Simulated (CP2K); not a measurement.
**PM6 run of C2H5NO (Acetaldoxime)**

Aim: the energy change on altering one bond length of C2H5NO (Acetaldoxime) at PM6, from 2 runs. 

The calculation is run with CP2K 2026.2.

5 further runs of the same task are left out: 4 that didn't finish, 1 set aside as unsound or not needed.

### Step 1. The structure to begin with

The species is C2H5NO (9 atoms), meant as a singlet with charge 0. SMILES: `C/C=N/O`. The shape is that of a PBE0-D4/def2-TZVP optimisation. This is one conformer, not always the lowest.

Bond lengths: C1–C2 1.484 Å, C2–N3 1.265 Å, N3–O4 1.386 Å, C1–H5 1.094 Å, C1–H6 1.090 Å, C1–H7 1.094 Å, C2–H8 1.092 Å, O4–H9 0.961 Å. Some angles: C1–C2–N3 120.1°, C2–N3–O4 111.8°, C1–C2–H8 119.8°, N3–C2–H8 120.1°, C2–C1–H5 110.7°, C2–C1–H6 110.4°, C2–C1–H7 110.7°, N3–O4–H9 102.9°, H5–C1–H6 109.0°, H5–C1–H7 107.0°.

### Step 2. A single-point energy at PM6

Input file molecule.xyz:

```xyz
9

C     -0.999280     0.587920     0.688160
C     -0.158930    -0.219510    -0.230580
N      1.101880    -0.122630    -0.187900
O      1.712900    -0.949740    -1.116540
H     -1.619700    -0.060530     1.313900
H     -0.373670     1.207730     1.329990
H     -1.679180     1.232480     0.123170
H     -0.631750    -0.898110    -0.944170
H      2.647720    -0.777630    -0.976020
```

Input file gas.inp:

```
&GLOBAL
  PROJECT gas
  RUN_TYPE ENERGY
  PRINT_LEVEL MEDIUM
&END GLOBAL
&FORCE_EVAL
  METHOD Quickstep
  &DFT
    &QS
      METHOD PM6
      EPS_DEFAULT 1.0E-10
      &SE
        &COULOMB
          CUTOFF [angstrom] 50
          RC_RANGE [angstrom] 0
        &END COULOMB
        &EXCHANGE
          CUTOFF [angstrom] 50
          RC_RANGE [angstrom] 0
        &END EXCHANGE
      &END SE
    &END QS
    &POISSON
      PERIODIC NONE
      POISSON_SOLVER ANALYTIC
    &END POISSON
    &SCF
      SCF_GUESS ATOMIC
      EPS_SCF 1.0E-07
      MAX_SCF 100
      ADDED_MOS 8
      &DIAGONALIZATION
        ALGORITHM STANDARD
      &END DIAGONALIZATION
      &MIXING
        METHOD DIRECT_P_MIXING
        ALPHA 0.4
      &END MIXING
    &END SCF
    &PRINT
      &MOMENTS
        PERIODIC F
        REFERENCE COM
        MAX_MOMENT 1
      &END MOMENTS
      &MO ON
        ENERGIES T
        OCCUPATION_NUMBERS T
        NDIGITS 6
        &EACH
          QS_SCF 0
        &END EACH
        ADD_LAST NUMERIC
      &END MO
      &HIRSHFELD OFF
      &END HIRSHFELD
    &END PRINT
  &END DFT
  &SUBSYS
    &CELL
      ABC 14.3 12.2 12.4
      PERIODIC NONE
    &END CELL
    &TOPOLOGY
      COORD_FILE_NAME molecule.xyz
      COORD_FILE_FORMAT XYZ
      &CENTER_COORDINATES
      &END CENTER_COORDINATES
    &END TOPOLOGY
  &END SUBSYS
&END FORCE_EVAL
```

On the command line:

```bash
$ OMP_NUM_THREADS=1 cp2k.psmp gas.inp > gas.out
```

Standard output (excerpt; [...] marks lines left out):

```text
CP2K| version string:                                       CP2K version 2026.2
[...]
 GLOBAL| Method name                                                        CP2K
[...]
 GLOBAL| Run type                                                         ENERGY
[...]
                             - Atoms:                                          9
[...]
                             - Spherical basis functions:                     21
[...]
 Number of electrons:                                                         24
[...]
     1 P_Mix/Diag. 0.40E+00    0.0     0.73208181       -22.4314260749 -2.24E+01
[...]
    21 DIIS/Diag.  0.68E-07    0.0     0.00000007       -28.7564692509 -4.26E-14
  *** SCF run converged in    21 steps ***
  Core-core repulsion energy [eV]:                           1538.39467070349065
  Core Hamiltonian energy [eV]:                             -1276.80887911935042
  Two-electron integral energy [eV]:                        -2088.17822945719081
  Electronic energy [eV]:                                   -2320.89799384794560
  Total energy [eV]:                                         -782.50332314445518
  Atomic reference energy [eV]:                               782.31724264361844
  Heat of formation [kcal/mol]:                                -4.29111863011420
[...]
 SE_DIPOLE| Moment [Debye]          1.18174965      -0.22493038      -0.30303253
 SE_DIPOLE| Derivative [a.u.]       0.00000000       0.00000000       0.00000000
 ENERGY| Total FORCE_EVAL ( QS ) energy [hartree]            -28.756469250861684
[...]
```

Run time: 0.22 s. Hardware: 1 thread of Arm Neoverse V2, shared host.

### Step 3. The distorted shape at the same level

Input file molecule.xyz:

```xyz
9

C     -1.312093     0.278007     0.367237
C     -0.471743    -0.529423    -0.551503
N      0.789067    -0.432543    -0.508823
O      1.400087    -1.259653    -1.437463
H     -1.932513    -0.370443     0.992977
H     -0.373670     1.207730     1.329990
H     -1.991993     0.922567    -0.197753
H     -0.944563    -1.208023    -1.265093
H      2.334907    -1.087543    -1.296943
```

gas.inp: that of step 2 with these lines changed.

```diff
@@ -5,5 +5,8 @@
 &END GLOBAL
+
 &FORCE_EVAL
-  METHOD Quickstep
+  METHOD QUICKSTEP
   &DFT
+    CHARGE 0
+    MULTIPLICITY 1
     &QS
@@ -26,2 +29,3 @@
     &END POISSON
+    ! SCF settings
     &SCF
@@ -59,4 +63,5 @@
   &SUBSYS
+    ! vacuum box
     &CELL
-      ABC 14.3 12.2 12.4
+      ABC [angstrom] 14.3 12.5 12.8
       PERIODIC NONE
```

On the command line:

```bash
$ OMP_NUM_THREADS=1 cp2k.psmp -i gas.inp -o gas.out
```

Standard output (excerpt; [...] marks lines left out):

```text
CP2K| version string:                                       CP2K version 2026.2
[...]
 GLOBAL| Method name                                                        CP2K
[...]
 GLOBAL| Run type                                                         ENERGY
[...]
                             - Atoms:                                          9
[...]
                             - Spherical basis functions:                     21
[...]
 Number of electrons:                                                         24
[...]
     1 P_Mix/Diag. 0.40E+00    0.0     0.73199110       -22.5921274859 -2.26E+01
[...]
    19 DIIS/Diag.  0.58E-07    0.0     0.00000007       -28.6751388046 -1.56E-13
  *** SCF run converged in    19 steps ***
  Core-core repulsion energy [eV]:                           1515.92813782811800
  Core Hamiltonian energy [eV]:                             -1272.54162396155311
  Two-electron integral energy [eV]:                        -2047.35344603937324
  Electronic energy [eV]:                                   -2296.21834698123985
  Total energy [eV]:                                         -780.29020915312185
  Atomic reference energy [eV]:                               782.31724264361844
  Heat of formation [kcal/mol]:                                46.74450646801547
[...]
 SE_DIPOLE| Moment [Debye]          0.89525594      -0.65491749      -0.75562115
 SE_DIPOLE| Derivative [a.u.]       0.00000000       0.00000000       0.00000000
 ENERGY| Total FORCE_EVAL ( QS ) energy [hartree]            -28.675138804641101
[...]
```

Run time: 0.22 s. Hardware: 1 thread of Arm Neoverse V2, shared host.

### Step 4. Summary of results

At PM6:

```
                                                         quantity          value
                                        first shape: total energy   -28.75647 Eh
                                       first shape: dipole moment         1.24 D
                                         first shape: HOMO energy      -10.20 eV
                                         first shape: LUMO energy        0.85 eV
                                       first shape: HOMO–LUMO gap       11.05 eV
                                   first shape: heat of formation  -4.3 kcal/mol
                                    distorted shape: total energy   -28.67514 Eh
                                   distorted shape: dipole moment         1.34 D
                                     distorted shape: HOMO energy      -10.06 eV
                                     distorted shape: LUMO energy        1.00 eV
                                   distorted shape: HOMO–LUMO gap       11.06 eV
                               distorted shape: heat of formation  46.7 kcal/mol
energy change with the C1–H6 bond stretched from 1.090 to 1.635 Å       2.213 eV
```

With the C1–H6 bond stretched from 1.090 to 1.635 Å the energy rises by 2.21 eV (214 kJ/mol). The first shape isn't relaxed at this level, so the change isn't measured from a minimum.
